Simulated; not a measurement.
Input file for the program: U-CCSD(T)/cc-pVDZ on C3H8 (SMILES CCC), a point of a bond scan (R = 4.885 Å).

Input:
```yaml
crystal:
  periodic: [false, false, false]
  atoms:
    - {symbol: C, position_ang: [1.19222135, 0.50352766, -0.08927331]}
    - {symbol: C, position_ang: [-2.26282627, -2.94470479, 0.09030647]}
    - {symbol: C, position_ang: [-3.66716916, -2.36603890, 0.24208312]}
    - {symbol: H, position_ang: [2.18797648, 0.06942217, -0.19783806]}
    - {symbol: H, position_ang: [1.02866630, 1.17849944, -0.93317482]}
    - {symbol: H, position_ang: [1.18947642, 1.10871673, 0.82080666]}
    - {symbol: H, position_ang: [-2.05677447, -3.62354097, 0.92325466]}
    - {symbol: H, position_ang: [-2.21633127, -3.55430214, -0.81705667]}
    - {symbol: H, position_ang: [-4.42375986, -3.15209335, 0.28017613]}
    - {symbol: H, position_ang: [-3.75133405, -1.77720257, 1.15897731]}
    - {symbol: H, position_ang: [-3.91214417, -1.70741986, -0.59500417]}
basis:
  gaussian:
    orbitals: cc-pVDZ
correlation: {method: ccsd_t, electrons: outside_noble_gas}
scf: {omitted_lower_state_checks: [cluster_reference]}
magnetization: {spin_polarized: true, initial_magnetization: 0}
```

The head of its log:

```
WARN dft: RAYON_NUM_THREADS=1 ignored (pool sized by the plan → 1); use --threads N
Functional definition: HF
these checks for a lower state are left out or cut short: cluster_reference
integrals: 0.10 GiB planned
739 factors; integrals over basis functions are off by at most 1.1e-3 eV
mean field: 0.21 GiB planned
mean field evaluation 1: about -3202.3257 eV, gradient 2.7e1 eV
mean field evaluation 2: about -3202.4188 eV, gradient 2.7e1 eV
mean field evaluation 4: about -3208.5939 eV, gradient 7.0e0 eV
mean field evaluation 8: about -3209.2481 eV, gradient 6.4e-1 eV
mean field evaluation 16: about -3210.1594 eV, gradient 5.7e0 eV
mean field evaluation 32: about -3214.8033 eV, gradient 5.4e-1 eV
mean field evaluation 64: about -3214.7013 eV, gradient 3.1e0 eV
mean field evaluation 96: about -3208.4127 eV, gradient 7.5e0 eV
mean field -3214.80708621 eV, -118.1419813437 hartree, gradient 1.6e-6 eV, S^2 1.015535; 7 other end points of the search recorded, 0 dependent functions left out
3 core orbitals not correlated
reference -3214.80708621 eV, -118.1419813437 hartree; 10, 10 occupied and 69, 69 virtual orbitals, 739 factors
```

Give the final energy of this run.

-118.6066 hartree (reference determinant -118.1420, T1 diagnostic 0.008). Its determinant has ⟨S²⟩ = 1.02, a mixture of spin states.
